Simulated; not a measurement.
Input file:

```yaml
crystal:
  periodic: [false, false, false]
  atoms:
    - {symbol: P, position_ang: [0.084376, 0.005225, -1.601602]}
    - {symbol: N, position_ang: [-0.080498, 0.013599, 0.000191]}
    - {symbol: Si, position_ang: [-0.003878, -0.018825, 1.601411]}
basis:
  gaussian: {orbitals: STO-3G}
magnetization: {spin_polarized: false, initial_magnetization: 2}
correlation: {method: fic_mrcisd_q, electrons: outside_noble_gas, active_space: {window: {electrons: 12, orbitals: 8}}}
accuracy: high
```

```sh
$ dft run in.yaml --threads 1 --pin off --events-out ev --progress --plain --max-ram 2393MiB
```

Log:

```
400 factors; integrals over basis functions are off by at most 8.9e-9 eV
mean field evaluation 1: about -18398.5134 eV, gradient 1.8e1 eV
mean field evaluation 2: about -18398.5600 eV, gradient 1.7e1 eV
mean field evaluation 4: about -18399.9768 eV, gradient 2.1e0 eV
mean field evaluation 8: about -18400.0893 eV, gradient 1.6e-4 eV
mean field evaluation 16: about -18397.0393 eV, gradient 6.5e-1 eV
mean field evaluation 32: about -18397.0047 eV, gradient 1.6e-7 eV
mean field evaluation 64: about -18400.0875 eV, gradient 6.7e-8 eV
mean field -18400.08753906 eV, -676.1907450332 hartree, gradient 6.7e-8 eV, S^2 2.000000; 6 other end points of the search recorded, 0 dependent functions left out
reference -18400.08753906 eV, -676.1907450332 hartree; 19, 17 occupied and 4, 6 virtual orbitals, 400 factors
state -18401.34021434 eV, -676.2367800007 hartree
contracted CI cycle   1: correlation 0.00000000 eV, 0.0000000000 hartree, residual 1.13e1 eV
contracted CI cycle   2: correlation -2.67956265 eV, -0.0984721113 hartree, residual 2.67e0 eV
contracted CI cycle   3: correlation -2.93371760 eV, -0.1078121332 hartree, residual 9.14e-1 eV
contracted CI cycle   4: correlation -2.96360001 eV, -0.1089102914 hartree, residual 3.29e-1 eV
contracted CI cycle   5: correlation -2.96733418 eV, -0.1090475199 hartree, residual 1.08e-1 eV
contracted CI cycle   6: correlation -2.96771536 eV, -0.1090615279 hartree, residual 3.41e-2 eV
contracted CI cycle   7: correlation -2.96775129 eV, -0.1090628484 hartree, residual 1.16e-2 eV
contracted CI cycle   8: correlation -2.96775571 eV, -0.1090630108 hartree, residual 3.79e-3 eV
contracted CI cycle   9: correlation -2.96775612 eV, -0.1090630259 hartree, residual 1.06e-3 eV
contracted CI cycle  10: correlation -2.96775615 eV, -0.1090630270 hartree, residual 2.89e-4 eV
contracted CI cycle  11: correlation -2.96775615 eV, -0.1090630271 hartree, residual 7.88e-5 eV
contracted CI cycle  12: correlation -2.96775615 eV, -0.1090630271 hartree, residual 2.43e-5 eV
contracted CI cycle  13: correlation -2.96775616 eV, -0.1090630271 hartree, residual 7.44e-6 eV
contracted CI cycle  14: correlation -2.96775616 eV, -0.1090630271 hartree, residual 2.44e-6 eV
contracted CI cycle  15: correlation -2.96775616 eV, -0.1090630271 hartree, residual 6.70e-7 eV
state -18401.34021434 eV, -676.2367800007 hartree; corrected -18404.65872767 eV, -676.3587331161 hartree
Total energy: -18404.65872767 eV, -676.3587331161 hartree
```

Ran on 1 thread of Arm Neoverse V1, shared host: 4.2 s wall, 0.18 GiB peak host memory.
